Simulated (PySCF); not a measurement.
An unknown is described by computed data only.

Formula: C4H8P2.

- 1H NMR: chemical shifts (computed TMS as zero) by class: 2.95 (2 H), 2.37 (1 H), 1.40 (3 H), 1.33 (2 H) ppm [GIAO PBE0/pcSseg-1]
- Polarisability: 98.8 au [PBE0/def2-SVPD]
- UV, strongest line: among the 8 lowest singlet transitions: S2 at 5.80 eV (214 nm, f = 0.060) [TDDFT PBE0/def2-SVPD]
- Triplet: lowest triplet excitation (Tamm–Dancoff): 4.68 eV [TDA PBE0/def2-SVPD]
- NMR, other nuclei: isotropic shieldings of nuclei other than C and H, by class: 387 (1 P), 496 (1 P) ppm [GIAO PBE0/pcSseg-1]
- UV, first state: lowest singlet excitation: 5.31 eV (234 nm, f = 0.022) [TDDFT PBE0/def2-SVPD]
- 13C NMR: chemical shifts (computed TMS as zero) by class: 100.6 (1 C), 92.7 (1 C), 21.0 (1 C), 20.7 (1 C) ppm [GIAO PBE0/pcSseg-1]
- Rotational structure: rotational constants A, B, C: 3.043, 1.584, 1.158 GHz [GFN2-xTB]

Electronic properties: PySCF, gas phase, density fitting. Levels stand in brackets. One conformer (not necessarily the lowest) at the GFN2-xTB geometry, without solvent, vibrations or thermal averaging. NMR classes are plain means over equivalent atoms (diastereotopic ones count apart unless rotation or inversion swaps them), as if these changed places fast.

Q: Give a SMILES that accounts for the data.

A: Numbering: `[CH:1]#[C:2][P:3]([CH3:4])[CH2:5][PH2:6]`. 4 carbons fall into 4 classes; from least to most shielded: terminal alkyne carbon [C1] (100.6 ppm), alkyne carbon [C2] (92.7 ppm), sp3 carbon bound to phosphorus [C5] (21.0 ppm), sp3 carbon bound to phosphorus [C4] (20.7 ppm). Hydrogen classes from least to most shielded: 2 H on a phosphine phosphorus, P6 (2.95 ppm, a mean of values up to 0.6 ppm apart in this geometry), 1 H on a terminal alkyne carbon, C1 (2.37 ppm), 3 H on an sp3 carbon bound to phosphorus, C4 (1.40 ppm), 2 H on an sp3 carbon bound to phosphorus, C5 (1.33 ppm). The other shieldings belong to: 387 ppm, phosphine phosphorus [P3]; 496 ppm, phosphine phosphorus [P6]. The optimised geometry has point group C1 and is an asymmetric top. Structure: `C#CP(C)CP`. Computed isomers that give other values at the same levels: `C#CPP(C)C` (13C chemical shifts (computed TMS as zero) by class: 99.6 (1 C), 81.5 (1 C), 15.9 (2 C) ppm); `PP1CC=CC1` (13C chemical shifts (computed TMS as zero) by class: 138.0 (2 C), 38.5 (2 C) ppm). The assignments are read from this structure; whether some other isomer fits the data as well wasn't checked.

The values belong to the conformer `[CH:1]#[C:2][P:3]([CH3:4])[CH2:5][PH2:6]`: C2–P3–C5–P6 77°, H–P6–C5–P3 -47°, H–P6–C5–P3 45°.

Wall time of the runs with 14 atoms in the input: TDDFT PBE0/def2-SVPD, 39 s; PBE0/pcSseg-1 NMR shielding (3 runs), 19 s to 1.8 min each. They ran on one thread of Arm Neoverse V1 or Arm Neoverse V2 (where recorded). This isn't a like-for-like benchmark. Some hosts were shared, so the times are rough.
